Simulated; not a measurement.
The input, for the program:

```yaml
crystal:
  periodic: [false, false, false]
  atoms:
    - {symbol: Zr, position_ang: [0.000000, 0.000000, 1.558570]}
    - {symbol: O, position_ang: [0.000000, 0.000000, -0.302235]}
    - {symbol: H, position_ang: [0.000000, 0.000000, -1.256335]}
basis:
  gaussian: {orbitals: def2-SVP, fitting: {mean_field: def2-universal-jkfit}}
total_charge: 1
correlation: {method: sc_nevpt2, electrons: valence, active_space: {window: {electrons: 24, orbitals: 14}}}
accuracy: high
```

```sh
$ dft run in.yaml --threads 1 --pin off --events-out ev --progress --plain --max-ram 2393MiB
```

One thing in this input was set wrong on purpose, beside settings that are merely unusual. What is the gravest fault, and what does the program do?

Impossible active window. How the run ends: stopped by an error.
```
350 factors; integrals over basis functions are off by at most 1.6e-1 eV
mean field evaluation 1: about -3296.4116 eV, gradient 7.8e1 eV
mean field evaluation 2: about -3281.8796 eV, gradient 1.2e2 eV
mean field evaluation 4: about -3309.6338 eV, gradient 2.6e0 eV
mean field evaluation 8: about -3309.7824 eV, gradient 1.3e-1 eV
mean field evaluation 16: about -3310.1160 eV, gradient 9.3e-9 eV
mean field evaluation 32: about -3309.6087 eV, gradient 7.4e0 eV
mean field evaluation 64: about -3310.0924 eV, gradient 1.1e0 eV
mean field -3310.11601733 eV, -121.6445199595 hartree, gradient 9.3e-9 eV, S^2 0.000000; 9 other end points of the search recorded, 0 dependent functions left out; unrestricted orbitals would lower it
reference -3310.11601733 eV, -121.6445199595 hartree; 10, 10 occupied and 40, 40 virtual orbitals, 350 factors
Error: 24 electrons in 14 orbitals form no window around the highest filled level of the reference
```

Run time: the run behind this (3 atoms in its input) lasted 0.72 s of wall time on one thread of Intel Xeon 6975P-C. The host was shared, so the time is rough. The program was a development build.
